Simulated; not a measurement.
Input for the program: R-CCSD(T)/aug-cc-pVDZ on C2H4 (SMILES C=C) with ghost functions, monomers drawn apart or pushed together.

Input:
```yaml
crystal:
  periodic: [false, false, false]
  atoms:
    - {symbol: C, position_ang: [-0.14505955, -0.59116914, 0.32365369]}
    - {symbol: C, position_ang: [0.13863937, 0.68865879, 0.11543025]}
    - {symbol: H, position_ang: [0.63022878, -1.34672923, 0.36179590]}
    - {symbol: H, position_ang: [-1.16365290, -0.93312190, 0.46149653]}
    - {symbol: H, position_ang: [-0.63671769, 1.44398702, 0.07450053]}
    - {symbol: H, position_ang: [1.15687198, 1.03045478, -0.02518372]}
basis:
  gaussian:
    orbitals: aug-cc-pVDZ
    ghost_atoms:
      - {symbol: Br, position_ang: [0.35779122, 0.64400761, 4.31992030]}
      - {symbol: H, position_ang: [0.23289989, 0.43719342, 2.90384304]}
magnetization: {spin_polarized: false}
correlation: {method: ccsd_t, electrons: outside_noble_gas}
scf: {lower_state_search: off}
```

Output:

```
WARN dft: RAYON_NUM_THREADS=2 ignored (pool sized by the plan → 2); use --threads N
Functional definition: HF
these checks for a lower state are left out or cut short: stability, starts, cluster_reference, orbital_swaps, neighbouring_geometries, increment
integrals: 0.23 GiB planned
1098 factors; integrals over basis functions are off by at most 1.8e-3 eV
mean field: 0.25 GiB planned
mean field evaluation 1: about -2121.8942 eV, gradient 2.5e1 eV
mean field evaluation 2: about -2121.8943 eV, gradient 2.5e1 eV
mean field evaluation 4: about -2123.6698 eV, gradient 1.9e0 eV
mean field evaluation 8: about -2123.6836 eV, gradient 9.6e-5 eV
mean field -2123.68363625 eV, -78.0439341478 hartree, gradient 2.6e-6 eV, S^2 0.000000; 0 other end points of the search recorded, 0 dependent functions left out
2 core orbitals not correlated
reference -2123.68363625 eV, -78.0439341478 hartree; 6, 6 occupied and 119, 119 virtual orbitals, 1098 factors
second order -7.75496723 eV of doubles, -0.00000000 eV of singles
coupled cluster: 0.77 GiB planned
cycle   1  -8.25803538 eV  change   -5.0e-1 eV  update   6.1e-2
cycle   2  -8.51065314 eV  change   -2.5e-1 eV  update   2.2e-2
cycle   3  -8.54655542 eV  change   -3.6e-2 eV  update   8.0e-3
cycle   4  -8.54738879 eV  change   -8.3e-4 eV  update   2.5e-3
cycle   5  -8.54750036 eV  change   -1.1e-4 eV  update   5.6e-4
cycle   6  -8.54750185 eV  change   -1.5e-6 eV  update   1.6e-4
cycle   7  -8.54751657 eV  change   -1.5e-5 eV  update   3.5e-5
cycle   8  -8.54752503 eV  change   -8.5e-6 eV  update   1.1e-5
perturbative correction -0.30380480 eV, -0.0111646204 hartree
Total energy: -2132.53496608 eV, -78.3692145194 hartree
Checks for a lower state left out: stability, starts, cluster_reference, orbital_swaps, neighbouring_geometries, increment
```

Self-consistency was reached.

Cost: roughly 6 core-seconds.
